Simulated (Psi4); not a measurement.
Two rigid molecules brought together: HF ··· HF (SMILES F and F). Monomers: optimised at B3LYP-D3(BJ) (def2-TZVP), held rigid. Orientation: lowest of the rigid-body minima from ten starts at GFN2-xTB. R is the distance of the centres of mass, along which the second monomer moves.

- PBE/def2-TZVP, counterpoise-corrected (Psi4)
- PBE-D3(BJ)/def2-TZVP, counterpoise-corrected (Psi4)
- wB97X-D/def2-TZVP, counterpoise-corrected (Psi4)
- CCSD(T)/aug-cc-pVDZ = Psi4 with DF-CCSD(T)/aug-cc-pVDZ, frozen core, counterpoise-corrected

Interaction energies in kcal/mol; the last columns give the difference from CCSD(T):

```json
[
 {"R / Å": "2.20", "PBE/def2-TZVP": "8.87", "PBE-D3(BJ)/def2-TZVP": "8.61", "wB97X-D/def2-TZVP": "9.26", "CCSD(T)/aug-cc-pVDZ": "12.33", "PBE/def2-TZVP − CCSD(T)/aug-cc-pVDZ": "-3.46", "PBE-D3(BJ)/def2-TZVP − CCSD(T)/aug-cc-pVDZ": "-3.72", "wB97X-D/def2-TZVP − CCSD(T)/aug-cc-pVDZ": "-3.07"},
 {"R / Å": "2.38", "PBE/def2-TZVP": "0.53", "PBE-D3(BJ)/def2-TZVP": "0.28", "wB97X-D/def2-TZVP": "0.78", "CCSD(T)/aug-cc-pVDZ": "2.56", "PBE/def2-TZVP − CCSD(T)/aug-cc-pVDZ": "-2.03", "PBE-D3(BJ)/def2-TZVP − CCSD(T)/aug-cc-pVDZ": "-2.27", "wB97X-D/def2-TZVP − CCSD(T)/aug-cc-pVDZ": "-1.78"},
 {"R / Å": "2.55", "PBE/def2-TZVP": "-2.58", "PBE-D3(BJ)/def2-TZVP": "-2.81", "wB97X-D/def2-TZVP": "-2.33", "CCSD(T)/aug-cc-pVDZ": "-1.32", "PBE/def2-TZVP − CCSD(T)/aug-cc-pVDZ": "-1.26", "PBE-D3(BJ)/def2-TZVP − CCSD(T)/aug-cc-pVDZ": "-1.49", "wB97X-D/def2-TZVP − CCSD(T)/aug-cc-pVDZ": "-1.01"},
 {"R / Å": "2.79", "PBE/def2-TZVP": "-3.75", "PBE-D3(BJ)/def2-TZVP": "-3.96", "wB97X-D/def2-TZVP": "-3.45", "CCSD(T)/aug-cc-pVDZ": "-3.02", "PBE/def2-TZVP − CCSD(T)/aug-cc-pVDZ": "-0.73", "PBE-D3(BJ)/def2-TZVP − CCSD(T)/aug-cc-pVDZ": "-0.94", "wB97X-D/def2-TZVP − CCSD(T)/aug-cc-pVDZ": "-0.44"},
 {"R / Å": "2.98", "PBE/def2-TZVP": "-3.66", "PBE-D3(BJ)/def2-TZVP": "-3.84", "wB97X-D/def2-TZVP": "-3.38", "CCSD(T)/aug-cc-pVDZ": "-3.12", "PBE/def2-TZVP − CCSD(T)/aug-cc-pVDZ": "-0.54", "PBE-D3(BJ)/def2-TZVP − CCSD(T)/aug-cc-pVDZ": "-0.72", "wB97X-D/def2-TZVP − CCSD(T)/aug-cc-pVDZ": "-0.26"},
 {"R / Å": "3.21", "PBE/def2-TZVP": "-3.18", "PBE-D3(BJ)/def2-TZVP": "-3.34", "wB97X-D/def2-TZVP": "-3.03", "CCSD(T)/aug-cc-pVDZ": "-2.77", "PBE/def2-TZVP − CCSD(T)/aug-cc-pVDZ": "-0.41", "PBE-D3(BJ)/def2-TZVP − CCSD(T)/aug-cc-pVDZ": "-0.57", "wB97X-D/def2-TZVP − CCSD(T)/aug-cc-pVDZ": "-0.26"},
 {"R / Å": "3.50", "PBE/def2-TZVP": "-2.51", "PBE-D3(BJ)/def2-TZVP": "-2.64", "wB97X-D/def2-TZVP": "-2.55", "CCSD(T)/aug-cc-pVDZ": "-2.21", "PBE/def2-TZVP − CCSD(T)/aug-cc-pVDZ": "-0.30", "PBE-D3(BJ)/def2-TZVP − CCSD(T)/aug-cc-pVDZ": "-0.43", "wB97X-D/def2-TZVP − CCSD(T)/aug-cc-pVDZ": "-0.34"},
 {"R / Å": "3.78", "PBE/def2-TZVP": "-1.98", "PBE-D3(BJ)/def2-TZVP": "-2.08", "wB97X-D/def2-TZVP": "-2.11", "CCSD(T)/aug-cc-pVDZ": "-1.76", "PBE/def2-TZVP − CCSD(T)/aug-cc-pVDZ": "-0.22", "PBE-D3(BJ)/def2-TZVP − CCSD(T)/aug-cc-pVDZ": "-0.32", "wB97X-D/def2-TZVP − CCSD(T)/aug-cc-pVDZ": "-0.35"},
 {"R / Å": "4.31", "PBE/def2-TZVP": "-1.29", "PBE-D3(BJ)/def2-TZVP": "-1.34", "wB97X-D/def2-TZVP": "-1.42", "CCSD(T)/aug-cc-pVDZ": "-1.17", "PBE/def2-TZVP − CCSD(T)/aug-cc-pVDZ": "-0.11", "PBE-D3(BJ)/def2-TZVP − CCSD(T)/aug-cc-pVDZ": "-0.17", "wB97X-D/def2-TZVP − CCSD(T)/aug-cc-pVDZ": "-0.25"},
 {"R / Å": "4.95", "PBE/def2-TZVP": "-0.83", "PBE-D3(BJ)/def2-TZVP": "-0.85", "wB97X-D/def2-TZVP": "-0.91", "CCSD(T)/aug-cc-pVDZ": "-0.77", "PBE/def2-TZVP − CCSD(T)/aug-cc-pVDZ": "-0.06", "PBE-D3(BJ)/def2-TZVP − CCSD(T)/aug-cc-pVDZ": "-0.09", "wB97X-D/def2-TZVP − CCSD(T)/aug-cc-pVDZ": "-0.14"},
 {"R / Å": "6.01", "PBE/def2-TZVP": "-0.46", "PBE-D3(BJ)/def2-TZVP": "-0.47", "wB97X-D/def2-TZVP": "-0.50", "CCSD(T)/aug-cc-pVDZ": "-0.43", "PBE/def2-TZVP − CCSD(T)/aug-cc-pVDZ": "-0.04", "PBE-D3(BJ)/def2-TZVP − CCSD(T)/aug-cc-pVDZ": "-0.04", "wB97X-D/def2-TZVP − CCSD(T)/aug-cc-pVDZ": "-0.08"},
 {"R / Å": "7.28", "PBE/def2-TZVP": "-0.26", "PBE-D3(BJ)/def2-TZVP": "-0.26", "wB97X-D/def2-TZVP": "-0.28", "CCSD(T)/aug-cc-pVDZ": "-0.24", "PBE/def2-TZVP − CCSD(T)/aug-cc-pVDZ": "-0.02", "PBE-D3(BJ)/def2-TZVP − CCSD(T)/aug-cc-pVDZ": "-0.02", "wB97X-D/def2-TZVP − CCSD(T)/aug-cc-pVDZ": "-0.04"}
]
```

PBE/def2-TZVP is furthest from CCSD(T)/aug-cc-pVDZ at 2.20 (-3.46 kcal/mol, below); its mean absolute difference over the points is 0.77 kcal/mol.

PBE-D3(BJ)/def2-TZVP is furthest from CCSD(T)/aug-cc-pVDZ at 2.20 (-3.72 kcal/mol, below); its mean absolute difference over the points is 0.90 kcal/mol.

wB97X-D/def2-TZVP is furthest from CCSD(T)/aug-cc-pVDZ at 2.20 (-3.07 kcal/mol, below); its mean absolute difference over the points is 0.67 kcal/mol.
